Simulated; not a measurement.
in.yaml

```yaml
crystal:
  periodic: [false, false, false]
  atoms:
    - {symbol: B, position_ang: [0.000000, 0.000000, 0.114060]}
    - {symbol: B, position_ang: [0.000000, 0.000000, -1.406367]}
    - {symbol: H, position_ang: [0.000000, 0.000000, 1.292307]}
basis:
  gaussian: {orbitals: STO-3G}
total_charge: 1
magnetization: {spin_polarized: false, initial_magnetization: 4}
hamiltonian: {pseudopotentials: {relativity: none}}
correlation: {method: fic_nevpt4_sd, electrons: outside_noble_gas, active_space: {window: {electrons: 4, orbitals: 8}}}
```

```sh
$ dft run in.yaml --threads 1 --pin off --events-out ev --progress --plain --max-ram 2393MiB
```

Roughly how long does this take on 1 thread of Intel Xeon Platinum 8259CL, shared host, and how much host memory?

1.4 s wall and 0.19 GiB.

```
137 factors; integrals over basis functions are off by at most 2.4e-4 eV
mean field evaluation 1: about -1323.7631 eV, gradient 7.6e0 eV
mean field evaluation 2: about -1323.7719 eV, gradient 7.6e0 eV
mean field evaluation 4: about -1324.4701 eV, gradient 1.4e0 eV
mean field evaluation 8: about -1324.4181 eV, gradient 6.7e-1 eV
mean field evaluation 16: about -1324.7459 eV, gradient 3.0e-6 eV
mean field evaluation 32: about -1324.3527 eV, gradient 2.5e0 eV
mean field -1324.74586583 eV, -48.6835126242 hartree, gradient 3.0e-6 eV, S^2 6.000000; 2 other end points of the search recorded, 0 dependent functions left out
reference -1324.74586583 eV, -48.6835126242 hartree; 7, 3 occupied and 4, 8 virtual orbitals, 137 factors
state -1325.50619512 eV, -48.7114542103 hartree
state -1325.50619512 eV, -48.7114542103 hartree; corrected -1326.30737603 eV, -48.7408970657 hartree
Total energy: -1326.30737603 eV, -48.7408970657 hartree
```

Natural occupations: 0.9999 0.9928 0.9691 0.9691 0.0309 0.0309 0.0072 0.0001.
